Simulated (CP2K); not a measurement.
# doublet C2H3Cl2F+, step by step, part 2 of 2

CP2K 2026.2.

## Step 3: Singlet neutral C2H3Cl2F: energy and gradient at revPBE/def2-SVPD (run 2)

The input, gas.inp:

```
&GLOBAL
  PROJECT_NAME gas
  RUN_TYPE ENERGY_FORCE
  PRINT_LEVEL MEDIUM
&END
&FORCE_EVAL
  METHOD QS
  &DFT
    BASIS_SET_FILE_NAME ./def2_svpd.basis
    POTENTIAL_FILE_NAME POTENTIAL
    CHARGE 0
    MULTIPLICITY 1
    &QS
      METHOD GAPW
      EPS_DEFAULT 1.0E-10
    &END
    &MGRID
      CUTOFF 280
      REL_CUTOFF 50
      NGRIDS 4
    &END
    &POISSON
      PERIODIC NONE
      POISSON_SOLVER MULTIPOLE
    &END
    &SCF
      SCF_GUESS ATOMIC
      EPS_SCF 1.0E-06
      MAX_SCF 40
      &OT ON
        MINIMIZER DIIS
        PRECONDITIONER FULL_ALL
      &END
      &OUTER_SCF
        EPS_SCF 1.0E-06
        MAX_SCF 8
      &END
    &END
    &XC
      &XC_FUNCTIONAL
        &PBE
          PARAMETRIZATION REVPBE
        &END
      &END
    &END
    &PRINT
      &MOMENTS
        PERIODIC F
        REFERENCE COM
        MAX_MOMENT 1
      &END
      &MO_CUBES
        NLUMO 3
        NHOMO -1
        WRITE_CUBE F
      &END
      &HIRSHFELD OFF
      &END
    &END
  &END
  &SUBSYS
    &CELL
      ABC [angstrom] 10.9 11.6 11.8
      PERIODIC NONE
    &END
    &COORD
      C     -0.133500    -0.505900     0.646300
      C      0.199400     0.391300    -0.511300
      F      1.523600     0.643200    -0.537400
      Cl    -0.232400    -0.372700    -2.055900
      Cl    -0.641100     1.950200    -0.373000
      H      0.163400    -0.011800     1.572000
      H      0.414900    -1.442000     0.535900
      H     -1.202100    -0.709300     0.667600
    &END
    &TOPOLOGY
      &CENTER_COORDINATES
      &END
    &END
    &KIND C
      BASIS_SET def2-SVPD
      POTENTIAL ALL
    &END
    &KIND F
      BASIS_SET def2-SVPD
      POTENTIAL ALL
    &END
    &KIND Cl
      BASIS_SET def2-SVPD
      POTENTIAL ALL
    &END
    &KIND H
      BASIS_SET def2-SVPD
      POTENTIAL ALL
    &END
  &END
  &PRINT
    &FORCES ON
    &END
  &END
&END
```

The run is started by

```console
$ OMP_NUM_THREADS=2 cp2k.psmp -i gas.inp > gas.out 2>&1
```

Output, shortened:

```text
CP2K| version string:                                       CP2K version 2026.2
[...]
 GLOBAL| Method name                                                        CP2K
[...]
 GLOBAL| Run type                                                   ENERGY_FORCE
[...]
 DFT| Spin restricted Kohn-Sham (RKS) calculation                            RKS
 DFT| Multiplicity                                                             1
[...]
 DFT| Charge                                                                   0
[...]
 FUNCTIONAL| PBE:
 QS| Method:                                                                GAPW
[...]
 QS| Density cutoff [a.u.]:                                                140.0
[...]
 QS| Relative density cutoff [a.u.]:                                        25.0
[...]
                             - Atoms:                                          8
[...]
                             - Spherical basis functions:                    141
[...]
 Number of electrons:                                                         58
[...]
     1 OT DIIS     0.15E+00    1.1     0.32127167     -1052.8948877162 -1.05E+03
[...]
     9 OT DIIS     0.15E+00    1.5     0.00000031     -1097.6368583266 -3.82E-10
  *** SCF run converged in     9 steps ***
[...]
  Overlap energy of the core charge distribution:               0.00000280762942
  Self energy of the core charge distribution:               -564.70515759292732
  Core Hamiltonian energy:                                   -548.65619528828609
  Hartree energy:                                             143.47576804312746
  Exchange-correlation energy:                                -16.77130691235459
[...]
  Dipole moment [Debye]
    X= -0.4516615E+00 Y= -0.1206166E+01 Z=  0.1555694E+01  Total=      2.0196584
[...]
 WARNING : did not converge in ot_eigensolver
 number of iterations          299  exceeded maximum
 current gradient / target gradient   3.3414023977628528E-004  /    1.0000000000000001E-005
[...]
 HOMO - LUMO gap [eV] :    6.113794
[...]
 ENERGY| Total FORCE_EVAL ( QS ) energy [hartree]          -1097.636858326907713
[...]
```

It took 67 s on 2 threads of INTEL XEON PLATINUM 8581C at 2.10GHz (Emerald Rapids), shared host; peak memory 0.87 GiB.

Runs 3 to 6 aren't shown in full; the table further down has their settings and results.

## Step 4: Energy and forces at U-revPBE/def2-TZVPD (run 7)

The input, job.inp:

```
&GLOBAL
    PROJECT job
    RUN_TYPE ENERGY_FORCE
    PRINT_LEVEL MEDIUM
&END

&FORCE_EVAL
    METHOD QS
    &DFT
        BASIS_SET_FILE_NAME ./def2_tzvpd.basis
        POTENTIAL_FILE_NAME POTENTIAL
        CHARGE 1
        MULTIPLICITY 2
        SPIN_POLARIZED T
        ! Quickstep
        &QS
            METHOD GAPW
            EPS_DEFAULT 1.0E-10
        &END
        &MGRID
            CUTOFF 280
            REL_CUTOFF 50
            NGRIDS 4
        &END
        &POISSON
            PERIODIC NONE
            POISSON_SOLVER MULTIPOLE
        &END
        ! SCF settings
        &SCF
            SCF_GUESS ATOMIC
            EPS_SCF 1.0E-06
            MAX_SCF 30
            &OT ON
                MINIMIZER DIIS
                PRECONDITIONER FULL_ALL
            &END
            &OUTER_SCF
                EPS_SCF 1.0E-06
                MAX_SCF 10
            &END
        &END
        &XC
            &XC_FUNCTIONAL
                &PBE
                    PARAMETRIZATION REVPBE
                &END
            &END
        &END
        &PRINT
            &MOMENTS
                PERIODIC F
                REFERENCE COM
                MAX_MOMENT 1
            &END
            &MO_CUBES
                NLUMO 5
                NHOMO -1
                WRITE_CUBE F
            &END
            &HIRSHFELD OFF
            &END
        &END
    &END
    &SUBSYS
        ! vacuum box
        &CELL
            ABC [angstrom] 10.9 11.6 11.8
            PERIODIC NONE
        &END
        &COORD
            C     -0.133500    -0.505900     0.646300
            C      0.199400     0.391300    -0.511300
            F      1.523600     0.643200    -0.537400
            Cl    -0.232400    -0.372700    -2.055900
            Cl    -0.641100     1.950200    -0.373000
            H      0.163400    -0.011800     1.572000
            H      0.414900    -1.442000     0.535900
            H     -1.202100    -0.709300     0.667600
        &END
        &TOPOLOGY
            &CENTER_COORDINATES
            &END
        &END
        &KIND C
            BASIS_SET def2-TZVPD
            POTENTIAL ALL
        &END
        &KIND F
            BASIS_SET def2-TZVPD
            POTENTIAL ALL
        &END
        &KIND Cl
            BASIS_SET def2-TZVPD
            POTENTIAL ALL
        &END
        &KIND H
            BASIS_SET def2-TZVPD
            POTENTIAL ALL
        &END
    &END
    &PRINT
        &FORCES ON
        &END
    &END
&END
```

The run is started by

```console
$ OMP_NUM_THREADS=2 cp2k.psmp -i job.inp -o job.out
```

Output, shortened:

```text
CP2K| version string:                                       CP2K version 2026.2
[...]
 GLOBAL| Method name                                                        CP2K
[...]
 GLOBAL| Run type                                                   ENERGY_FORCE
[...]
 DFT| Spin unrestricted (spin-polarized) Kohn-Sham calculation               UKS
 DFT| Multiplicity                                                             2
[...]
 DFT| Charge                                                                   1
[...]
 FUNCTIONAL| PBE:
 QS| Method:                                                                GAPW
[...]
 QS| Density cutoff [a.u.]:                                                140.0
[...]
 QS| Relative density cutoff [a.u.]:                                        25.0
[...]
                             - Atoms:                                          8
[...]
                             - Spherical basis functions:                    233
[...]
 Number of electrons:                                                         29
[...]
     1 OT DIIS     0.15E+00    2.1     0.16991237     -1027.0515875495 -1.03E+03
[...]
    29 OT DIIS     0.15E+00    4.3     0.00000076     -1097.7454026150 -1.04E-08
  *** SCF run converged in    29 steps ***
[...]
  Overlap energy of the core charge distribution:               0.00000280762942
  Self energy of the core charge distribution:               -564.70515759292732
  Core Hamiltonian energy:                                   -549.36686507457125
  Hartree energy:                                             145.65233785282621
  Exchange-correlation energy:                                -18.43647545628549
[...]
  Dipole moment [Debye]
    X= -0.1558589E+01 Y= -0.1075537E+01 Z=  0.1107994E+01  Total=      2.1939988
[...]
 WARNING : did not converge in ot_eigensolver
 number of iterations          299  exceeded maximum
 current gradient / target gradient   3.4264382216979709E-004  /    1.0000000000000001E-005
[...]
 WARNING : did not converge in ot_eigensolver
 number of iterations          299  exceeded maximum
 current gradient / target gradient   3.3437359825749628E-004  /    1.0000000000000001E-005
[...]
 HOMO - LUMO gap [eV] :    0.289391
[...]
 ENERGY| Total FORCE_EVAL ( QS ) energy [hartree]          -1097.745402619949118
[...]
```

Wall time 3.3 min (2 threads of INTEL XEON PLATINUM 8581C at 2.10GHz (Emerald Rapids), shared host); peak memory 1.1 GiB.

## Step 5: All runs side by side

| run | level | iteration cap | outer scf | partner | energy (Eh) | wall time |
| --- | --- | --- | --- | --- | --- | --- |
| 1 | U-revPBE/def2-SVP | 30 | 10 | cation | not converged | 11 min |
| 2 | revPBE/def2-SVPD | 40 | 8 | base | -1097.636858 | 67 s |
| 3 | U-revPBE/def2-SVPD | 30 | 10 | cation | -1097.238645 | 2.3 min |
| 4 | revPBE/def2-TZVP | 40 | 8 | base | -1098.136929 | 58 s |
| 5 | U-revPBE/def2-TZVP | 30 | 10 | cation | -1097.743900 | 2 min |
| 6 | revPBE/def2-TZVPD | 40 | 8 | base | -1098.139731 | 66 s |
| 7 | U-revPBE/def2-TZVPD | 30 | 10 | cation | -1097.745403 | 3.3 min |

## Step 6: What came out

What follows sums up all 2 parts.

```
                                                             quantity           value
                             run 7, U-revPBE/def2-TZVPD: total energy  -1097.74540 Eh
       run 7, U-revPBE/def2-TZVPD: HOMO energy (highest over α and β)       -14.31 eV
        run 7, U-revPBE/def2-TZVPD: LUMO energy (lowest over α and β)       -14.02 eV
                                     run 7, U-revPBE/def2-TZVPD: ⟨S²⟩           0.752
                 run 7, U-revPBE/def2-TZVPD: largest force on an atom      2.238 eV/Å
 vertical ionisation energy (to the doublet cation), revPBE/def2-SVPD       10.836 eV
 vertical ionisation energy (to the doublet cation), revPBE/def2-TZVP       10.695 eV
vertical ionisation energy (to the doublet cation), revPBE/def2-TZVPD       10.730 eV
```

**Reading.** At revPBE/def2-SVPD: removing an electron at fixed nuclei costs 10.84 eV (250 kcal/mol). The negative HOMO energy of the first species, 7.51 eV, lies 3.33 eV below that difference. At revPBE/def2-TZVP: the vertical ionisation energy comes to 10.69 eV (1032 kJ/mol). The negative HOMO energy of the first species, 7.34 eV, lies 3.36 eV below that difference. At revPBE/def2-TZVPD: removing an electron at fixed nuclei costs 10.73 eV (247 kcal/mol). The negative HOMO energy of the first species, 7.42 eV, lies 3.31 eV below that difference. All runs together took 22 min, the longest 11 min. 1 of the 7 runs did not end normally.
